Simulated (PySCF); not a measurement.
## How exact exchange moves a shielding

Molecule: 1-Fluoropropane, C3H7F.

Bonds (- single, = double, # triple, : aromatic): C1-C2 1.520 Å, C2-C3 1.511 Å, C3-F4 1.376 Å. C1 carries H5, H6, H7; C2 carries H8, H9; C3 carries H10, H11.

GIAO shieldings (ppm, equivalent atoms averaged) in PySCF 2.14.0 with density-fitted response routines on the PBE0-D3(BJ)/def2-SVP geometry, basis pcSseg-2, gas phase, non-relativistic:

| functional | exact exchange (%) | σ(C3) | σ(F4) |
| --- | --- | --- | --- |
| BLYP | 0 | 82.7 | 404.2 |
| BP86 | 0 | 88.2 | 408.7 |
| PBE | 0 | 88.0 | 407.1 |
| B3LYP | 20 | 89.7 | 416.5 |
| PBE0 | 25 | 96.3 | 421.3 |
| mPW1PW91 | 25 | 95.7 | 421.5 |
| HF | 100 | 112.4 | 448.3 |

Question: Fit each shielding as a line in the percentage of exact exchange.

Answer: σ(C3) = 86.9 + 0.26 x (rms 2.4 ppm); σ(F4) = 408.1 + 0.42 x (rms 2.2 ppm). The functionals also differ in their semilocal parts, which the line can't hold; Hartree–Fock has no correlation at all.

Question: What does the line predict for BHandHLYP (50 %), and what does the run give?

Answer: σ(C3): 99.9 predicted, 98.7 computed; σ(F4): 429.1 predicted, 430.5 computed ppm.

Run times: 8 timed runs behind this (inputs of 11 atoms) needed 17 to 48 s of wall time each (median 37 s), on one thread of Intel Xeon Platinum 8488C (where recorded). Among them: HF/pcSseg-2 NMR shielding, 17 s; BP86/pcSseg-2 NMR shielding, 48 s. Each time covers all that its run computed. Some hosts were shared with other jobs.
